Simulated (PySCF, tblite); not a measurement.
Isomers of C5H9O (doublet state). Method: GFN2-xTB as coded in tblite; computed harmonic values from a numerical Hessian at the method's own geometry, unscaled. The method is semi-empirical: single wavenumbers can be off by several per cent or more. One conformer each. Open shells enter through the occupations alone, without spin polarisation, and single modes of such species can be off by tens of per cent.

Electronic energies: B3LYP/pcH-1 single points on the GFN2-xTB geometries (PySCF, gas phase).

```json
{"SMILES": "CCC[CH]C=O", "electronic energy, lowest = 0 (kJ/mol)": "0.0"}
{"SMILES": "[CH2]CC(=O)CC", "electronic energy, lowest = 0 (kJ/mol)": "55.6"}
{"SMILES": "OCC[C]1CC1", "electronic energy, lowest = 0 (kJ/mol)": "162.5"}
{"SMILES": "COC[C@H]1[CH]C1", "electronic energy, lowest = 0 (kJ/mol)": "212.3"}
```

Q: How do GFN2-xTB zero-point energies change the relative energies?

A: 
| SMILES | ZPE (kJ/mol) | of it from modes above 1550 cm⁻¹ | electronic (kJ/mol) | with ZPE, lowest = 0 (kJ/mol) | lowest mode (cm⁻¹) | rings |
| --- | --- | --- | --- | --- | --- | --- |
| CCC[CH]C=O | 329.7 | 169.6 | 0.0 | 0.0 | 37 | 0 |
| [CH2]CC(=O)CC | 327.7 | 174.5 | 55.6 | 53.6 | 18 | 0 |
| OCC[C]1CC1 | 330.9 | 163.1 | 162.5 | 163.7 | 55 | 1 |
| COC[C@H]1[CH]C1 | 328.1 | 159.9 | 212.3 | 210.7 | 55 | 1 |

The zero-point energies span 3.2 kJ/mol, from `[CH2]CC(=O)CC` to `OCC[C]1CC1`. The order is unchanged.

Q: And how do the electronic energies of GFN2-xTB itself compare?

A: `CCC[CH]C=O` 0.0; `[CH2]CC(=O)CC` 35.2; `OCC[C]1CC1` 111.0; `COC[C@H]1[CH]C1` 141.9 kJ/mol, lowest = 0. Against the energies above, taken from the same isomer `CCC[CH]C=O`, the largest difference is 70.4 kJ/mol.

Q: What do entropy and thermal enthalpy add at 298.15 K and 1 bar (rigid rotor, harmonic oscillator, one conformer each)?

A: 
| SMILES | point group | symmetry number | S (J/(mol K)) | H − H(0) (kJ/mol) | ZPE + H − H(0) − TS (kJ/mol) |
| --- | --- | --- | --- | --- | --- |
| CCC[CH]C=O | C1 | 1 | 366.0 | 22.40 | 243.0 |
| OCC[C]1CC1 | C1 | 1 | 351.5 | 21.03 | 247.1 |
| COC[C@H]1[CH]C1 | C1 | 1 | 354.9 | 21.45 | 243.7 |

S holds R ln(2S + 1) for the spin.

Not tabulated: `[CH2]CC(=O)CC` (lowest mode only 18 cm⁻¹).

Wall times with 15 atoms in the input: PySCF (4 runs), 69 to 92 s each. They ran on one thread of various AMD EPYC, Arm Neoverse and Intel Xeon processors. The hosts were shared, so the times are rough.
